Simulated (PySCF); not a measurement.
C$_{3}$H$_{8}$, charge -1, doublet, at the geometry of the source list (a state made from the parent by changing its charge; the spin is typed, not shown lowest) (in this run its highest filled SCF level lies above zero, so its values depend strongly on the basis, on diffuse functions most of all). Base run: MP2/STO-3G run with PySCF.

Here is a job for PySCF.
```python
from pyscf import gto, scf, mp

mol = gto.M(
    atom='''
C     1.128400    0.516300   -0.318600
C     0.131900   -0.606000   -0.059600
C    -1.227000   -0.063700    0.363100
H     2.092700    0.113400   -0.619200
H     0.768500    1.170700   -1.109600
H     1.271200    1.113900    0.579100
H     0.520000   -1.262000    0.723100
H     0.017200   -1.205200   -0.965900
H    -1.926600   -0.876300    0.544100
H    -1.136900    0.521000    1.276100
H    -1.639600    0.577700   -0.412600
''',
    basis='sto-3g',
    charge=-1,
    spin=1,
    verbose=4,
)

mf = scf.UHF(mol)
mf.kernel()

pt = mp.MP2(mf)
pt.kernel()
print('E(MP2) = %.10f' % pt.e_tot)
```

Each row names what was changed in the base input (with any setting that the change needs).

```tsv
change	ΔE vs base (eV)	SCF-reference <S^2>	SCF cycles
base	0.00	0.762	19
charge = 1; multiplicity = 2	-5.28	0.762	12
charge = 0; multiplicity = 1	?	0.000	6
charge = 0; multiplicity = 3	1.68	2.011	18
charge = -1; multiplicity = 6	34.17	8.786	39
charge = -1; multiplicity = 4	17.48	3.754	31
charge = -2; multiplicity = 1	24.10	0.000	16
```

### Question
Some entries are withheld; supply them.

### Answer

- charge = 0; multiplicity = 1, ΔE vs base (eV): -16.14

Open shells are given as the SCF converged; they aren't shown to be the lowest states, and a large step between rows can be another state.

All states are at the same geometry, so the differences are vertical. Another spin state of an ion may lie lower. Anions depend strongly on diffuse functions, and one that lies above the neutral species isn't bound at this level. A row whose <S^2> is well above S(S+1) is a mixture of spin states.
